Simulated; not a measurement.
## Wurtzite BeO: surface energy of the (10-10) face (lowest termination tried) by level of theory

No measured value is used here.

| level (code) | value (J/m²) |
|---|---|
| PBE | 1.30 |
| PBEsol | 1.52 |
| r²SCAN | 1.57 |
| HSE06 | 1.44 |

Computed faces are unreconstructed. Each level is taken at its own relaxed cell. The program's density-functional and Hartree–Fock values are scalar-relativistic unless marked +SOC, with PAW data made under PBE.

The program is a code for electronic structure.
